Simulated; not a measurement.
Program: an electronic-structure code.

The input (input.yaml):

```yaml
crystal:
  periodic: [false, false, false]
  atoms:
    - { symbol: B, position_ang: [0.443332, -0.012932, 0.04247] }
    - { symbol: C, position_ang: [0.807959, -0.071473, 1.554899] }
    - { symbol: H, position_ang: [-0.007797, -0.381331, 2.226368] }
    - { symbol: H, position_ang: [1.731764, -0.621524, 1.792656] }
    - { symbol: H, position_ang: [1.01668, 0.994088, 1.80449] }
    - { symbol: H, position_ang: [1.301107, -0.087981, -0.807266] }
    - { symbol: H, position_ang: [-0.694546, 0.181153, -0.318315] }
basis:
  gaussian: { orbitals: def2-SVP }
hamiltonian:
  xc: b3lyp
neb:
  order_check: false
  images: 5
  f_tol: 0.05
  max_iterations: 8
  initial_path: linear
  final_atoms:
    - { symbol: B, position_ang: [-0.21883808, 0.04332282, -1.32135501] }
    - { symbol: C, position_ang: [1.17680066, -0.10693186, 1.63558553] }
    - { symbol: H, position_ang: [0.2727058, -0.60606876, 2.01234472] }
    - { symbol: H, position_ang: [2.05958379, -0.50084521, 2.15935529] }
    - { symbol: H, position_ang: [1.09926942, 0.97610649, 1.80659975] }
    - { symbol: H, position_ang: [1.29610423, -0.3062136, 0.55563269] }
    - { symbol: H, position_ang: [-1.08712681, 0.5006301, -0.55286097] }
  n_images: 5
```

Command:

```bash
$ dft run input.yaml --threads 1 --pin off --max-ram 2048MiB --backend cpu --events-out ev --progress --plain --runs-dir out
```

What happens when this is run?

The input was rejected before any iteration.

```
Error: YAML parse error: error: line 29 column 3: unknown field `n_images`, expected one of images, spring, climbing, order_check, relax_end_points, f_tol, exx_force_gate, max_iterations, max_displacement, density_extrapolation, optimiser, initial_path, freeze_fraction, magnetization_jump, magnetization_bend, levels_near_fermi, parallel_images, constraints, final_atoms
  --> <input>:29:3
   |
27 |     - { symbol: H, position_ang: [1.29610423, -0.3062136, 0.5556326…
28 |     - { symbol: H, position_ang: [-1.08712681, 0.5006301, -0.552860…
29 |   n_images: 5
   |   ^ unknown field `n_images`, expected one of images, spring, climbing, order_check, relax_end_points, f_tol, exx_force_gate, max_iterations, max_displacement, density_extrapolation, optimiser, initial_path, freeze_fraction, magnetization_jump, magnetization_bend, levels_near_fermi, parallel_images, constraints, final_atoms
```

Run time: the B3LYP/def2-SVP path search behind this (7 atoms in its input) lasted 0.02 s of wall time on one thread of Arm Neoverse V1. The host was shared, so the time is rough. The program was a development build.
